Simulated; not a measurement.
Born–Oppenheimer molecular dynamics of BH3N (5 atoms, charge 0, multiplicity 2). It starts at the highest image of a converged band. Of that band: Neighbouring images differ by up to 1.4 eV, so the band resolves the path poorly. A vibrational analysis at the climbing image gives one clearly imaginary mode, 1470i cm⁻¹: a first-order saddle point.

All numbers below come from an electronic-structure code, UKS PBE-D4/def2-SVP.

```
ensemble                      : NVE (velocity Verlet)
time step                     : 0.5 fs
steps asked                   : 200
starting velocities drawn for : 100 K
seed                          : 11471
```

Frames 0.5 fs apart, positions in Å.

Velocities at 45.0 fs (Å/ps):

```
B -2.15 18.63 2.87
N -2.82 -8.21 -7.10
H 71.22 -80.19 30.59
H 20.87 25.03 30.59
H -29.87 -30.48 6.70
```

```xyz
5
Properties=species:S:1:pos:R:3 time_fs=45.0 energy_less_start_eV=-1.105 T=2952
B 0.484 -0.485 0.902
N -0.110 0.224 -0.045
H 1.065 0.854 1.635
H 0.411 0.821 -0.725
H -0.750 0.778 0.547
5
Properties=species:S:1:pos:R:3 time_fs=45.5 energy_less_start_eV=-1.212 T=3227
B 0.484 -0.476 0.904
N -0.112 0.220 -0.049
H 1.100 0.811 1.650
H 0.421 0.833 -0.709
H -0.765 0.763 0.550
5
Properties=species:S:1:pos:R:3 time_fs=46.0 energy_less_start_eV=-1.340 T=3558
B 0.483 -0.466 0.907
N -0.114 0.216 -0.053
H 1.135 0.764 1.667
H 0.430 0.844 -0.691
H -0.781 0.749 0.552
5
Properties=species:S:1:pos:R:3 time_fs=46.5 energy_less_start_eV=-1.490 T=3944
B 0.484 -0.457 0.910
N -0.116 0.212 -0.059
H 1.171 0.711 1.683
H 0.436 0.855 -0.673
H -0.797 0.736 0.552
5
Properties=species:S:1:pos:R:3 time_fs=47.0 energy_less_start_eV=-1.659 T=4380
B 0.486 -0.447 0.915
N -0.119 0.209 -0.065
H 1.205 0.653 1.698
H 0.442 0.864 -0.653
H -0.812 0.723 0.550
5
Properties=species:S:1:pos:R:3 time_fs=47.5 energy_less_start_eV=-1.844 T=4855
B 0.488 -0.437 0.921
N -0.122 0.207 -0.071
H 1.238 0.590 1.713
H 0.446 0.873 -0.632
H -0.828 0.710 0.546
5
Properties=species:S:1:pos:R:3 time_fs=48.0 energy_less_start_eV=-2.037 T=5353
B 0.491 -0.427 0.927
N -0.126 0.204 -0.078
H 1.271 0.522 1.726
H 0.449 0.882 -0.610
H -0.842 0.697 0.539
5
Properties=species:S:1:pos:R:3 time_fs=48.5 energy_less_start_eV=-2.233 T=5854
B 0.494 -0.417 0.934
N -0.130 0.202 -0.086
H 1.302 0.449 1.737
H 0.451 0.892 -0.587
H -0.857 0.684 0.530
5
Properties=species:S:1:pos:R:3 time_fs=49.0 energy_less_start_eV=-2.422 T=6342
B 0.498 -0.407 0.943
N -0.135 0.200 -0.093
H 1.332 0.372 1.746
H 0.453 0.903 -0.564
H -0.871 0.670 0.518
5
Properties=species:S:1:pos:R:3 time_fs=49.5 energy_less_start_eV=-2.598 T=6792
B 0.503 -0.396 0.952
N -0.139 0.198 -0.102
H 1.361 0.291 1.752
H 0.454 0.915 -0.541
H -0.884 0.655 0.504
5
Properties=species:S:1:pos:R:3 time_fs=50.0 energy_less_start_eV=-2.749 T=7182
B 0.508 -0.386 0.962
N -0.144 0.196 -0.110
H 1.388 0.207 1.756
H 0.454 0.928 -0.518
H -0.897 0.640 0.487
5
Properties=species:S:1:pos:R:3 time_fs=50.5 energy_less_start_eV=-2.869 T=7490
B 0.513 -0.376 0.972
N -0.149 0.194 -0.118
H 1.414 0.120 1.756
H 0.453 0.943 -0.496
H -0.911 0.624 0.467
```

Of the whole run (100 fs, mean temperature of the second half 5592 K): The conserved energy stayed within 1.4 meV per atom of its start (net change -0.51 meV per atom), so the integration is sound. The system heated up, since it started high on the potential surface and ran downhill. A run of 0.1 ps of so small a system gives no equilibrium averages.

Run time: 89 s on 1 thread of Intel(R) Xeon(R) 6975P-C (Granite Rapids) (shared host), peak memory 0.11 GiB.
